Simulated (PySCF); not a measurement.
# C₄H₁₀NO+: runs on many settings

Aim: see how C₄H₁₀NO+ (`CO[C@H]1CC[NH2+]1`) answers to the choice of functional, basis, grid and SCF options.

The runs use PySCF 2.14.0, with density-fitted response routines of our own; the level of theory stands in each step. All values are computed, except where a source is named. Atoms are numbered from 0 throughout.

### Step 1. The starting structure

16 atoms, charge 1, multiplicity 1; geometry from: GFN2-xTB.

Bonds of the start (Å): C0–O1 1.43, O1–C2 1.34, C2–C3 1.54, C3–C4 1.53, C4–N5 1.49, N5–C2 1.58, C0–H6 1.09, C0–H7 1.09, C0–H8 1.09, C2–H9 1.10, C3–H10 1.09, C3–H11 1.08, C4–H12 1.09, C4–H13 1.09, N5–H14 1.03, N5–H15 1.02.

### Step 2. Nuclear shieldings: PBE0/pcSseg-1

What the job is given:

```
{"job": {"kind": "nmr", "xc": "PBE0", "basis": "pcSseg-1"}, "charge": 1, "multiplicity": 1}
C      2.434174    -0.241984     0.042652
O      1.187244     0.324076    -0.367132
C      0.159070     0.256017     0.484760
C     -1.013776     1.198244     0.177398
C     -1.960871    -0.003382     0.181078
N     -0.810359    -0.956231     0.181511
H      2.750034     0.171343     1.002152
H      2.375120    -1.330856     0.107596
H      3.149789     0.038046    -0.726192
H      0.441088     0.195532     1.543317
H     -0.893178     1.661404    -0.798582
H     -1.199761     1.966390     0.920567
H     -2.543595    -0.095026     1.095794
H     -2.615238    -0.110882    -0.681233
H     -0.607893    -1.329277    -0.751936
H     -0.859448    -1.734470     0.844322
```

Level: GIAO PBE0/pcSseg-1 NMR shielding, non-relativistic, gas phase.

Launch:

```sh
OMP_NUM_THREADS=1 python probes_run.py task.json out
```

This one command runs all jobs of the session in turn.

Log:

```text
coarse grid: 12696 points
cycle   1  E = -287.6601401554  dE =  1.049e+00  |g| = 5.749e-01  |ddm| = 3.343e+00
cycle   2  E = -287.5752972492  dE =  8.484e-02  |g| = 9.052e-01  |ddm| = 1.243e+00
cycle   3  E = -287.7264158140  dE = -1.511e-01  |g| = 8.794e-02  |ddm| = 7.538e-01
cycle   4  E = -287.7276509728  dE = -1.235e-03  |g| = 3.628e-02  |ddm| = 8.839e-02
cycle   5  E = -287.7279418793  dE = -2.909e-04  |g| = 6.320e-03  |ddm| = 3.031e-02
cycle   6  E = -287.7279504971  dE = -8.618e-06  |g| = 9.643e-04  |ddm| = 5.494e-03
final grid: 120752 points
cycle   7  E = -287.7724558778  dE = -3.723e-05  |g| = 1.133e-02  |ddm| = 2.845e-02
cycle   8  E = -287.7724326292  dE =  2.325e-05  |g| = 1.620e-02  |ddm| = 1.649e-02
cycle   9  E = -287.7724807024  dE = -4.807e-05  |g| = 1.702e-03  |ddm| = 1.063e-02
cycle  10  E = -287.7724813184  dE = -6.160e-07  |g| = 1.924e-04  |ddm| = 1.456e-03
cycle  11  E = -287.7724813252  dE = -6.819e-09  |g| = 5.782e-05  |ddm| = 1.564e-04
cycle  12  E = -287.7724813258  dE = -5.282e-10  |g| = 2.939e-05  |ddm| = 5.188e-05
converged SCF energy = -287.7724813258

GIAO shielding tensors (ppm)
atom      isotropic    diamagn.    paramagn.     s11        s22        s33       span
  0 C      123.255     245.038    -121.783     83.821    100.002    185.943    102.123
  1 O      243.530     397.046    -153.516    179.555    264.414    286.621    107.066
  2 C       81.114     246.740    -165.625     48.687     89.865    104.791     56.104
  3 C      152.550     251.440     -98.891    128.249    145.616    183.785     55.535
  4 C      146.416     247.174    -100.758    121.851    136.159    181.236     59.385
  5 N      179.818     326.274    -146.456    140.147    177.975    221.333     81.186
  6 H       27.844      27.981      -0.137     24.361     25.421     33.750      9.389
  7 H       27.912      29.368      -1.456     24.084     25.672     33.981      9.897
  8 H       27.089      27.307      -0.217     23.241     24.784     33.242     10.002
  9 H       25.896      31.511      -5.614     23.505     26.645     27.539      4.033
 10 H       28.254      29.986      -1.732     25.727     26.640     32.395      6.668
 11 H       28.380      28.749      -0.368     25.134     25.758     34.249      9.115
 12 H       27.563      27.627      -0.064     24.390     25.394     32.904      8.514
 13 H       27.610      27.143       0.467     24.207     24.589     34.034      9.827
 14 H       27.384      32.417      -5.032     23.345     24.792     34.016     10.670
 15 H       26.416      30.896      -4.480     21.233     22.841     35.174     13.941
```

Run time: 23 s. Hardware: 1 thread of Arm Neoverse N1, shared host; peak memory 0.71 GiB.

The references, computed at this level on geometries of the same kind, shield at (ppm): 1H TMS 31.72, 13C TMS 186.9, 15N NH3 267.7, 17O H2O 336.1. Their shielding less the atom's gives the shift. The references are single molecules in the gas phase, so shifts against H2O, NH3, PH3, H3PO4 or CFCl3 are not on the usual liquid scales and can be off by tens of ppm. Atoms listed in one row are averaged.

| atoms | environment | σ (ppm) | δ (ppm) |
| --- | --- | --- | --- |
| C2 | sp3 CH bonded to N and O | 81.1 | 105.8 |
| C0 | methyl carbon bonded to O | 123.3 | 63.7 |
| C4 | sp3 CH2 bonded to N | 146.4 | 40.5 |
| C3 | sp3 CH2 in a ring | 152.5 | 34.4 |
| H9 | hydrogen on an sp3 CH bonded to N and O | 25.90 | 5.82 |
| H15 | hydrogen on an ammonium nitrogen | 26.42 | 5.30 |
| H14 | hydrogen on an ammonium nitrogen | 27.38 | 4.33 |
| H12 | hydrogen on an sp3 CH2 bonded to N | 27.56 | 4.15 |
| H13 | hydrogen on an sp3 CH2 bonded to N | 27.61 | 4.11 |
| H6, H7, H8 | hydrogen on a methyl carbon bonded to O | 27.62 | 4.10 |
| H10 | hydrogen on an sp3 CH2 in a ring | 28.25 | 3.46 |
| H11 | hydrogen on an sp3 CH2 in a ring | 28.38 | 3.34 |
| O1 | ether oxygen | 243.5 | 92.5 |
| N5 | ammonium nitrogen | 179.8 | 87.9 |

The run also stored atomic charges by several schemes (e):

| atoms | Mulliken | IAO | Hirshfeld | ESP fit |
| --- | --- | --- | --- | --- |
| C0 | -0.05 | -0.22 | -0.02 | -0.21 |
| O1 | -0.46 | -0.33 | -0.10 | -0.33 |
| C2 | 0.25 | 0.21 | 0.14 | 0.41 |
| C3 | -0.22 | -0.29 | -0.05 | -0.16 |
| C4 | -0.03 | -0.16 | 0.03 | 0.00 |
| N5 | -0.35 | -0.26 | 0.01 | -0.48 |

Mayer bond orders: C0–O1 0.84, O1–C2 1.10, C2–C3 1.01, C3–C4 1.03, C4–N5 0.87, N5–C2 0.74.

Ring of atoms C2, C3, C4, N5: NICS(0) -2.6, NICS(1) -0.8, NICS(1)zz 2.2 ppm (means of both faces). The ring holds saturated atoms, so no π current runs round it: these values come from its σ bonds, any local π bonds and neighbouring rings, and say nothing of aromaticity.

### Step 3. Ultraviolet spectrum: PBE0/def2-SVPD

The job, as its differences from that of step 2:

```diff
@@ -1,2 +1,2 @@
-{"job": {"kind": "nmr", "xc": "PBE0", "basis": "pcSseg-1"}, "charge": 1, "multiplicity": 1}
+{"job": {"kind": "uv", "xc": "PBE0", "basis": "def2-SVPD", "nstates": 6, "ntriplets": 2}, "charge": 1, "multiplicity": 1}
 C      2.434174    -0.241984     0.042652
```

Method: TDDFT PBE0/def2-SVPD, vertical, gas phase, core orbitals frozen in the response.

Log:

```text
coarse grid: 12696 points
cycle   1  E = -287.5103279407  dE =  9.906e-01  |g| = 5.517e-01  |ddm| = 5.417e+00
cycle   2  E = -287.4287262114  dE =  8.160e-02  |g| = 8.720e-01  |ddm| = 2.125e+00
cycle   3  E = -287.5749265104  dE = -1.462e-01  |g| = 8.437e-02  |ddm| = 1.138e+00
cycle   4  E = -287.5761176756  dE = -1.191e-03  |g| = 3.640e-02  |ddm| = 1.726e-01
cycle   5  E = -287.5764198341  dE = -3.022e-04  |g| = 6.237e-03  |ddm| = 5.786e-02
cycle   6  E = -287.5764283486  dE = -8.514e-06  |g| = 1.136e-03  |ddm| = 1.232e-02
final grid: 120752 points
cycle   7  E = -287.6199364245  dE = -4.030e-05  |g| = 1.036e-02  |ddm| = 1.254e-01
cycle   8  E = -287.6199177446  dE =  1.868e-05  |g| = 1.455e-02  |ddm| = 2.843e-02
cycle   9  E = -287.6199584500  dE = -4.071e-05  |g| = 1.639e-03  |ddm| = 1.637e-02
cycle  10  E = -287.6199590437  dE = -5.936e-07  |g| = 2.031e-04  |ddm| = 2.107e-03
cycle  11  E = -287.6199590515  dE = -7.877e-09  |g| = 6.273e-05  |ddm| = 5.887e-04
cycle  12  E = -287.6199590522  dE = -6.678e-10  |g| = 3.082e-05  |ddm| = 1.397e-04
converged SCF energy = -287.6199590522

Static polarisability (au): isotropic 54.812, principal 47.313 51.925 65.198

Singlet excitations
state   eV       nm        f      main configurations
  1   7.6486    162.1   0.02186   H->L 0.96
  2   8.3081    149.2   0.03905   H->L+1 0.94
  3   8.4834    146.1   0.02250   H->L+2 0.52, H-1->L 0.42
  4   8.5358    145.3   0.02128   H-1->L 0.53, H->L+2 0.40
  5   8.8502    140.1   0.01855   H->L+3 0.93
  6   9.1379    135.7   0.01519   H-1->L+1 0.75, H-1->L+2 0.16

Triplet excitations (Tamm-Dancoff, eV): 7.3630 7.9152
```

Run time: 39 s. Hardware: 1 thread of Arm Neoverse N1, shared host; peak memory 0.83 GiB.

Frontier orbitals and where they lie:

| orbital | eV | atoms |
| --- | --- | --- |
| HOMO−3 | -15.18 | C3 28 %, C4 19 %, H12 10 % |
| HOMO−2 | -14.84 | C3 18 %, C0 16 %, C4 14 % |
| HOMO−1 | -14.07 | O1 44 %, C2 13 %, C0 13 % |
| HOMO | -13.14 | O1 53 %, C0 15 %, N5 9 % |
| LUMO | -4.36 | H15 24 %, N5 15 %, H14 12 % |
| LUMO+1 | -3.56 | C2 13 %, N5 13 %, H14 13 % |
| LUMO+2 | -3.33 | N5 19 %, H14 17 %, C2 10 % |

With each of the 6 states as a Gaussian band of 0.4 eV half-width at 1/e, the curve within the window shown has maxima at 146 nm (ε 3,400) L/(mol cm). Beyond the last state computed it falls off for lack of states. The curve at chosen wavelengths:

(nm, ε (L/mol/cm)): (131, 446), (133, 784), (135, 1173), (136, 1377), (138, 1811), (140, 2298), (142, 2816), (143, 3054), (145, 3388), (147, 3417), (149, 3113), (150, 2867), (152, 2298), (154, 1777), (156, 1409), (157, 1288), (159, 1137), (161, 1042), (163, 938), (164, 872), (166, 714), (168, 540), (170, 376), (171, 305), (173, 189), (175, 109)

Ground-state properties from the same run:

| property | computed |
| --- | --- |
| polarisability (Å³) | 8.12 |
| HOMO–LUMO gap (eV) | 8.78 |
| −ε(HOMO) (eV) | 13.14 |

### Step 4. Ultraviolet spectrum: B97-2/def2-SVPD

What the job is given:

```
{"job": {"kind": "uv", "xc": "B97-2", "basis": "def2-SVPD", "nstates": 3, "ntriplets": 0, "tda": true, "scf": {"max_cycle": 52}}, "charge": 1, "multiplicity": 1}
C      2.361149    -0.234724     0.041372
O      1.151627     0.314354    -0.356118
C      0.154298     0.248336     0.470217
C     -0.983363     1.162297     0.172076
C     -1.902045    -0.003281     0.175646
N     -0.786048    -0.927544     0.176066
H      2.667533     0.166203     0.972087
H      2.303866    -1.290930     0.104368
H      3.055295     0.036905    -0.704406
H      0.427855     0.189666     1.497017
H     -0.866383     1.611562    -0.774625
H     -1.163768     1.907398     0.892950
H     -2.467287    -0.092175     1.062920
H     -2.536781    -0.107556    -0.660796
H     -0.589656    -1.289399    -0.729378
H     -0.833665    -1.682436     0.818992
```

Level: TDA B97-2/def2-SVPD, vertical, gas phase, core orbitals frozen in the response.

Log:

```text
final grid: 120752 points
cycle   1  E = -287.7699116454  dE =  1.443e+00  |g| = 5.646e-01  |ddm| = 6.343e+00
cycle   2  E = -287.7002395648  dE =  6.967e-02  |g| = 8.412e-01  |ddm| = 2.512e+00
cycle   3  E = -287.8350261736  dE = -1.348e-01  |g| = 9.262e-02  |ddm| = 1.269e+00
cycle   4  E = -287.8365564755  dE = -1.530e-03  |g| = 3.311e-02  |ddm| = 1.944e-01
cycle   5  E = -287.8368034624  dE = -2.470e-04  |g| = 5.482e-03  |ddm| = 6.295e-02
cycle   6  E = -287.8368101412  dE = -6.679e-06  |g| = 9.164e-04  |ddm| = 1.352e-02
cycle   7  E = -287.8368103157  dE = -1.745e-07  |g| = 3.100e-04  |ddm| = 2.355e-03
cycle   8  E = -287.8368103376  dE = -2.198e-08  |g| = 7.426e-05  |ddm| = 6.711e-04
cycle   9  E = -287.8368103388  dE = -1.200e-09  |g| = 1.878e-05  |ddm| = 1.843e-04
cycle  10  E = -287.8368103389  dE = -7.321e-11  |g| = 5.631e-06  |ddm| = 4.130e-05
converged SCF energy = -287.8368103389

Static polarisability (au): isotropic 50.746, principal 44.174 48.189 59.875

Singlet excitations
state   eV       nm        f      main configurations
  1   7.7503    160.0   0.01740   H->L 0.97
  2   8.4248    147.2   0.01432   H->L+1 0.98
  3   8.6328    143.6   0.01288   H-1->L 0.78, H->L+2 0.20
```

It took 30 s on 1 thread of Arm Neoverse N1, shared host; peak memory 0.79 GiB.

All coordinates were scaled by 0.97, so these values belong to a distorted geometry and are kept out of the summary. Its HOMO lies at -12.96 eV, against -13.14 eV in step 3 (PBE0/def2-SVPD), a different level, so the two don't compare directly.

[end of part 1 of 2]
